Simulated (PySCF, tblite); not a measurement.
# C₃H₈N₂: protonation, NMR shifts, part 4 of 4

tblite 0.8.0 and PySCF 2.14.0. Atoms count from 0.

## (26) Single point (C₃H₈N₂): B97-2/6-311++G(2d,2p)

Geometry: B3LYP/6-31G*.

Job settings and geometry (Å):

```
{"job": {"kind": "sp", "xc": "B97-2", "basis": "6-311++G(2d,2p)", "grid": 2, "scf": {"damp": 0.5}}, "charge": 0, "multiplicity": 1}
C      0.485066     0.948379    -0.197857
C      1.192361    -0.430023    -0.002924
N      0.134396    -1.384597     0.370651
N     -0.965963    -0.883103    -0.421280
C     -1.015024     0.566855    -0.165292
H      0.764857     1.405159    -1.151805
H      0.731351     1.658786     0.597427
H      1.639630    -0.767556    -0.942191
H      1.967554    -0.420061     0.768684
H     -0.072811    -1.202464     1.365463
H     -1.813175    -1.373406    -0.143617
H     -1.608782     1.070951    -0.934644
H     -1.449645     0.813504     0.821570
```

The log of the run:

```text
damping 0.50 in the first 6 cycles
final grid: 98584 points
cycle   1  E = -228.5491544280  dE =  4.461e-01  |g| = 3.396e-01  |ddm| = 2.938e+00
cycle   2  E = -228.5774031924  dE = -2.825e-02  |g| = 1.070e-01  |ddm| = 6.078e-01
cycle   3  E = -228.5792256964  dE = -1.823e-03  |g| = 3.594e-02  |ddm| = 1.221e-01
cycle   4  E = -228.5794885296  dE = -2.628e-04  |g| = 1.805e-02  |ddm| = 6.253e-02
cycle   5  E = -228.5795475495  dE = -5.902e-05  |g| = 8.630e-03  |ddm| = 2.468e-02
cycle   6  E = -228.5795688109  dE = -2.126e-05  |g| = 1.592e-03  |ddm| = 2.715e-02
cycle   7  E = -228.5795684746  dE =  3.362e-07  |g| = 2.171e-03  |ddm| = 8.630e-03
cycle   8  E = -228.5795694855  dE = -1.011e-06  |g| = 1.799e-04  |ddm| = 3.304e-03
cycle   9  E = -228.5795694921  dE = -6.673e-09  |g| = 6.141e-05  |ddm| = 4.253e-04
converged SCF energy = -228.5795694921
```

Wall time 13 s (1 thread of Intel Xeon 6975P-C, shared host); peak memory 0.68 GiB.

## (27) Single point (C3H9N2+): B97-2/6-311++G(2d,2p)

Geometry: B3LYP/6-31G*.

Job settings and geometry (Å):

```
{"job": {"kind": "sp", "xc": "B97-2", "basis": "6-311++G(2d,2p)", "grid": 2, "scf": {"damp": 0.5}}, "charge": 1, "multiplicity": 1}
C      0.379394     0.999227    -0.373256
C      1.297136    -0.166651     0.055935
N      0.321406    -1.296458     0.421966
N     -0.926384    -0.947799    -0.245579
C     -1.041425     0.510896    -0.048193
H      0.487356     1.181202    -1.443989
H      0.625380     1.918416     0.161470
H      1.930207    -0.536495    -0.749871
H      1.904779     0.033618     0.939034
H      0.236400    -1.366299     1.448502
H     -1.680255    -1.483510     0.187647
H     -1.793073     0.887918    -0.744171
H     -1.339784     0.777823     0.976553
H      0.638189    -2.206706     0.069189
```

The log of the run:

```text
damping 0.50 in the first 6 cycles
final grid: 103960 points
cycle   1  E = -228.9062048939  dE =  7.404e-01  |g| = 4.193e-01  |ddm| = 2.963e+00
cycle   2  E = -228.9466782633  dE = -4.047e-02  |g| = 1.440e-01  |ddm| = 6.942e-01
cycle   3  E = -228.9503454999  dE = -3.667e-03  |g| = 4.721e-02  |ddm| = 1.432e-01
cycle   4  E = -228.9508214225  dE = -4.759e-04  |g| = 2.074e-02  |ddm| = 8.604e-02
cycle   5  E = -228.9509084856  dE = -8.706e-05  |g| = 9.636e-03  |ddm| = 2.920e-02
cycle   6  E = -228.9509330628  dE = -2.458e-05  |g| = 4.028e-03  |ddm| = 3.561e-02
cycle   7  E = -228.9509287144  dE =  4.348e-06  |g| = 6.290e-03  |ddm| = 1.174e-02
cycle   8  E = -228.9509364787  dE = -7.764e-06  |g| = 1.174e-04  |ddm| = 6.150e-03
cycle   9  E = -228.9509364804  dE = -1.728e-09  |g| = 9.853e-05  |ddm| = 3.028e-04
converged SCF energy = -228.9509364804
```

Wall time 13 s (1 thread of Intel Xeon 6975P-C, shared host); peak memory 0.72 GiB.

## (28) Single point (C3H8N2): B97-2/6-311++G(2d,2p) in ethanol

Geometry: B3LYP/6-31G*.

Job settings and geometry (Å):

```
{"job": {"kind": "sp", "xc": "B97-2", "basis": "6-311++G(2d,2p)", "grid": 2, "solvent": "ethanol", "scf": {"damp": 0.5}}, "charge": 0, "multiplicity": 1}
C      0.485066     0.948379    -0.197857
C      1.192361    -0.430023    -0.002924
N      0.134396    -1.384597     0.370651
N     -0.965963    -0.883103    -0.421280
C     -1.015024     0.566855    -0.165292
H      0.764857     1.405159    -1.151805
H      0.731351     1.658786     0.597427
H      1.639630    -0.767556    -0.942191
H      1.967554    -0.420061     0.768684
H     -0.072811    -1.202464     1.365463
H     -1.813175    -1.373406    -0.143617
H     -1.608782     1.070951    -0.934644
H     -1.449645     0.813504     0.821570
```

The log of the run:

```text
damping 0.50 in the first 6 cycles
final grid: 98584 points
cycle   1  E = -228.5634353942  dE =  4.322e-01  |g| = 3.143e-01  |ddm| = 2.924e+00
cycle   2  E = -228.5875479155  dE = -2.411e-02  |g| = 9.922e-02  |ddm| = 3.680e-01
cycle   3  E = -228.5892223834  dE = -1.674e-03  |g| = 3.642e-02  |ddm| = 1.421e-01
cycle   4  E = -228.5895125331  dE = -2.901e-04  |g| = 1.846e-02  |ddm| = 8.991e-02
cycle   5  E = -228.5895886495  dE = -7.612e-05  |g| = 9.339e-03  |ddm| = 5.492e-02
cycle   6  E = -228.5896210191  dE = -3.237e-05  |g| = 1.348e-03  |ddm| = 6.690e-02
cycle   7  E = -228.5896216955  dE = -6.764e-07  |g| = 9.383e-04  |ddm| = 1.496e-02
cycle   8  E = -228.5896218412  dE = -1.457e-07  |g| = 5.420e-04  |ddm| = 2.098e-03
cycle   9  E = -228.5896219056  dE = -6.434e-08  |g| = 6.479e-05  |ddm| = 1.550e-03
cycle  10  E = -228.5896219064  dE = -8.208e-10  |g| = 3.409e-05  |ddm| = 3.519e-04
converged SCF energy = -228.5896219064
```

Run time: 13 s. Hardware: 1 thread of Intel Xeon 6975P-C, shared host; peak memory 0.72 GiB.

## (29) Single point (C3H9N2+): B97-2/6-311++G(2d,2p) in ethanol

Geometry: B3LYP/6-31G*.

Job settings and geometry (Å):

```
{"job": {"kind": "sp", "xc": "B97-2", "basis": "6-311++G(2d,2p)", "grid": 2, "solvent": "ethanol", "scf": {"damp": 0.5}}, "charge": 1, "multiplicity": 1}
C      0.379394     0.999227    -0.373256
C      1.297136    -0.166651     0.055935
N      0.321406    -1.296458     0.421966
N     -0.926384    -0.947799    -0.245579
C     -1.041425     0.510896    -0.048193
H      0.487356     1.181202    -1.443989
H      0.625380     1.918416     0.161470
H      1.930207    -0.536495    -0.749871
H      1.904779     0.033618     0.939034
H      0.236400    -1.366299     1.448502
H     -1.680255    -1.483510     0.187647
H     -1.793073     0.887918    -0.744171
H     -1.339784     0.777823     0.976553
H      0.638189    -2.206706     0.069189
```

The log of the run:

```text
damping 0.50 in the first 6 cycles
final grid: 103960 points
cycle   1  E = -229.0187915121  dE =  6.282e-01  |g| = 3.761e-01  |ddm| = 2.947e+00
cycle   2  E = -229.0492300576  dE = -3.044e-02  |g| = 1.283e-01  |ddm| = 3.455e-01
cycle   3  E = -229.0520152294  dE = -2.785e-03  |g| = 4.322e-02  |ddm| = 1.317e-01
cycle   4  E = -229.0524100305  dE = -3.948e-04  |g| = 2.021e-02  |ddm| = 6.950e-02
cycle   5  E = -229.0524920698  dE = -8.204e-05  |g| = 9.676e-03  |ddm| = 4.135e-02
cycle   6  E = -229.0525199954  dE = -2.793e-05  |g| = 2.627e-03  |ddm| = 4.743e-02
cycle   7  E = -229.0525187755  dE =  1.220e-06  |g| = 3.818e-03  |ddm| = 1.204e-02
cycle   8  E = -229.0525216064  dE = -2.831e-06  |g| = 1.417e-04  |ddm| = 2.280e-03
cycle   9  E = -229.0525216122  dE = -5.782e-09  |g| = 6.837e-05  |ddm| = 1.236e-03
converged SCF energy = -229.0525216122
```

Run time: 15 s. Hardware: 1 thread of Intel Xeon 6975P-C, shared host; peak memory 0.75 GiB.

## (30) Protonation: B97-2/6-311++G(2d,2p)

This step combines the energies above: geometries from B3LYP/6-31G*, zero-point and thermal terms from B3LYP/6-31G*.

Job settings and geometry (Å):

```
{"job": {"kind": "pa", "geom": {"xc": "B3LYP", "basis": "6-31G*", "grid": 1}, "hess": 1, "level": {"xc": "B97-2", "basis": "6-311++G(2d,2p)", "scf": {"damp": 0.5}, "solvents": ["ethanol"]}}, "charge": 0, "multiplicity": 1}
C      0.485066     0.948379    -0.197857
C      1.192361    -0.430023    -0.002924
N      0.134396    -1.384597     0.370651
N     -0.965963    -0.883103    -0.421280
C     -1.015024     0.566855    -0.165292
H      0.764857     1.405159    -1.151805
H      0.731351     1.658786     0.597427
H      1.639630    -0.767556    -0.942191
H      1.967554    -0.420061     0.768684
H     -0.072811    -1.202464     1.365463
H     -1.813175    -1.373406    -0.143617
H     -1.608782     1.070951    -0.934644
H     -1.449645     0.813504     0.821570
```

Output (the driver's rows laid out field by field):

```text
protonation site by site, B97-2/6-311++G(2d,2p) // B3LYP/6-31G*

row 1
  formula                 C3H9N2
  charge                  1
  multiplicity            1
  smiles                  C1CN[NH2+]C1
  kept                    yes
  pieces                  1
  point_group             C1
  atom                    2
  element                 N
  electronic              975.02
  enthalpy                941.43
  free_energy             912.18
  solution                ethanol 1152.5
  share_gas               1.0
  share_solution          ethanol 1.0
```

It took 54 s on 1 thread of Intel Xeon 6975P-C, shared host; peak memory 0.75 GiB.

Energy given off on adding a proton (kJ/mol, gas phase, 298 K for the thermal columns):

```
site       product  electronic  enthalpy  free energy
  N2  C1CN[NH2+]C1       975.0     941.4        912.2
```

Free energies in a continuum (kJ/mol, same sign; the bare proton is left unsolvated, so these are no solution acidities or basicities): ethanol: N2 1152.5.

## (31) Single point (C₃H₈N₂): B3LYP-D3(BJ)/STO-3G

Geometry: B3LYP/6-31G*.

Settings changed since step 30:

```diff
@@ -1,2 +1,2 @@
-{"job": {"kind": "pa", "geom": {"xc": "B3LYP", "basis": "6-31G*", "grid": 1}, "hess": 1, "level": {"xc": "B97-2", "basis": "6-311++G(2d,2p)", "scf": {"damp": 0.5}, "solvents": ["ethanol"]}}, "charge": 0, "multiplicity": 1}
+{"job": {"kind": "sp", "xc": "B3LYP", "basis": "STO-3G", "d3": "d3bj", "grid": 2}, "charge": 0, "multiplicity": 1}
 C      0.485066     0.948379    -0.197857
```

The log of the run:

```text
coarse grid: 10344 points
cycle   1  E = -225.7240248600  dE =  5.856e-01  |g| = 2.716e-01  |ddm| = 4.519e+00
cycle   2  E = -225.7371605462  dE = -1.314e-02  |g| = 2.138e-01  |ddm| = 7.418e-01
cycle   3  E = -225.7520552920  dE = -1.489e-02  |g| = 1.973e-02  |ddm| = 3.301e-01
cycle   4  E = -225.7521578195  dE = -1.025e-04  |g| = 7.759e-03  |ddm| = 3.468e-02
cycle   5  E = -225.7521768624  dE = -1.904e-05  |g| = 4.836e-04  |ddm| = 1.120e-02
cycle   6  E = -225.7521769466  dE = -8.425e-08  |g| = 2.031e-04  |ddm| = 1.185e-03
final grid: 98584 points
cycle   7  E = -225.7461072190  dE = -5.138e-06  |g| = 3.114e-03  |ddm| = 1.146e-02
cycle   8  E = -225.7461085522  dE = -1.333e-06  |g| = 2.412e-03  |ddm| = 8.034e-03
cycle   9  E = -225.7461104653  dE = -1.913e-06  |g| = 1.538e-04  |ddm| = 3.489e-03
cycle  10  E = -225.7461104724  dE = -7.074e-09  |g| = 1.697e-05  |ddm| = 2.195e-04
converged SCF energy = -225.7461104724
```

Run time: 1.1 s. Hardware: 1 thread of Intel Xeon 6975P-C, shared host.

The run ended normally, but its values are not to be used for the molecule: the basis STO-3G is minimal.

## (32) Single point (C3H9N2+): B3LYP-D3(BJ)/STO-3G

Geometry: B3LYP/6-31G*.

Job settings and geometry (Å):

```
{"job": {"kind": "sp", "xc": "B3LYP", "basis": "STO-3G", "d3": "d3bj", "grid": 2}, "charge": 1, "multiplicity": 1}
C      0.379394     0.999227    -0.373256
C      1.297136    -0.166651     0.055935
N      0.321406    -1.296458     0.421966
N     -0.926384    -0.947799    -0.245579
C     -1.041425     0.510896    -0.048193
H      0.487356     1.181202    -1.443989
H      0.625380     1.918416     0.161470
H      1.930207    -0.536495    -0.749871
H      1.904779     0.033618     0.939034
H      0.236400    -1.366299     1.448502
H     -1.680255    -1.483510     0.187647
H     -1.793073     0.887918    -0.744171
H     -1.339784     0.777823     0.976553
H      0.638189    -2.206706     0.069189
```

The log of the run:

```text
coarse grid: 10968 points
cycle   1  E = -226.1499206463  dE =  8.133e-01  |g| = 3.161e-01  |ddm| = 4.529e+00
cycle   2  E = -226.1526478616  dE = -2.727e-03  |g| = 3.351e-01  |ddm| = 8.741e-01
cycle   3  E = -226.1854017188  dE = -3.275e-02  |g| = 2.235e-02  |ddm| = 4.423e-01
cycle   4  E = -226.1855311792  dE = -1.295e-04  |g| = 8.762e-03  |ddm| = 3.711e-02
cycle   5  E = -226.1855540460  dE = -2.287e-05  |g| = 1.253e-03  |ddm| = 1.253e-02
cycle   6  E = -226.1855545687  dE = -5.227e-07  |g| = 1.495e-04  |ddm| = 1.976e-03
final grid: 103960 points
cycle   7  E = -226.1779220935  dE = -6.353e-06  |g| = 3.932e-03  |ddm| = 1.333e-02
cycle   8  E = -226.1779239077  dE = -1.814e-06  |g| = 3.155e-03  |ddm| = 9.756e-03
cycle   9  E = -226.1779270630  dE = -3.155e-06  |g| = 2.049e-04  |ddm| = 4.337e-03
cycle  10  E = -226.1779270750  dE = -1.200e-08  |g| = 2.208e-05  |ddm| = 2.688e-04
cycle  11  E = -226.1779270752  dE = -1.359e-10  |g| = 6.403e-06  |ddm| = 3.404e-05
converged SCF energy = -226.1779270752
```

Wall time 1.4 s (1 thread of Intel Xeon 6975P-C, shared host).

It converged, yet the result is unsound: the basis STO-3G is minimal.

## (33) Protonation: B3LYP-D3(BJ)/STO-3G

This step combines the energies above: geometries from B3LYP/6-31G*, zero-point and thermal terms from B3LYP/6-31G*.

Job settings and geometry (Å):

```
{"job": {"kind": "pa", "geom": {"xc": "B3LYP", "basis": "6-31G*", "grid": 1}, "hess": 1, "level": {"xc": "B3LYP", "basis": "STO-3G", "d3": "d3bj"}}, "charge": 0, "multiplicity": 1}
C      0.485066     0.948379    -0.197857
C      1.192361    -0.430023    -0.002924
N      0.134396    -1.384597     0.370651
N     -0.965963    -0.883103    -0.421280
C     -1.015024     0.566855    -0.165292
H      0.764857     1.405159    -1.151805
H      0.731351     1.658786     0.597427
H      1.639630    -0.767556    -0.942191
H      1.967554    -0.420061     0.768684
H     -0.072811    -1.202464     1.365463
H     -1.813175    -1.373406    -0.143617
H     -1.608782     1.070951    -0.934644
H     -1.449645     0.813504     0.821570
```

Output (the driver's rows laid out field by field):

```text
protonation site by site, B3LYP-D3(BJ)/STO-3G // B3LYP/6-31G*

row 1
  formula                 C3H9N2
  charge                  1
  multiplicity            1
  smiles                  C1CN[NH2+]C1
  kept                    yes
  pieces                  1
  point_group             C1
  atom                    2
  element                 N
  electronic              1133.73
  enthalpy                1100.14
  free_energy             1070.89
  share_gas               1.0
```

It took 2.6 s on 1 thread of Intel Xeon 6975P-C, shared host.

**Diagnosis.** The input is at fault (the basis is minimal or nearly so), so its values are no properties of the molecule.

## (34) Results

This closing draws on all 4 parts.

| quantity | value |
| --- | --- |
| strongest single infrared mode (GFN2-xTB) | 2822 cm⁻¹, 103 km/mol |
| zero-point energy (GFN2-xTB) | 72.2 kcal/mol |
| point group | C1 |
| rotational constants (main isotopes) | 7.11, 7.03, 4.06 GHz |
| proton affinity (−ΔH), N2 (B3LYP-D3(BJ)/def2-TZVP) | 934.2 kJ/mol |
| shieldings of C, H, N (PBE0/pcSseg-1, a mean where the table joins atoms) | C1 134.5, C0 155.8, H7 28.7, H9 29.2, H5 29.8, N2 147.2 ppm |
| proton affinity (−ΔH), N2 (BHandHLYP/ma-def2-SVP) | 931.5 kJ/mol |
| proton affinity (−ΔH), N2 (TPSS-D3(BJ)/def2-SVP) | 945.0 kJ/mol |
| proton affinity (−ΔH), N2 (B97-2/6-311++G(2d,2p)) | 941.4 kJ/mol |
| runs | 0 failed, 3 ended on unsound input |

**Reading.** All 33 modes are real, so the xTB geometry is a minimum. The strongest single mode, at 2822 cm⁻¹, moves mainly H12. Unscaled tight-binding wavenumbers are off by several per cent, some by more. Its intensities can rank the bands wrongly. Over 3 steps the energy fell by 0.035 eV; of the close pairs, N2–N3 changed most, 1.423 to 1.445 Å (B3LYP/6-31G*). The proton affinity (−ΔH) at N2 is 934.2 kJ/mol at B3LYP-D3(BJ)/def2-TZVP; zero-point and thermal terms move it by -33.6 kJ/mol from the electronic value. At PBE0/pcSseg-1: Shielding is most anisotropic at N2, N3 (span 120 ppm, paramagnetic term -170 ppm).
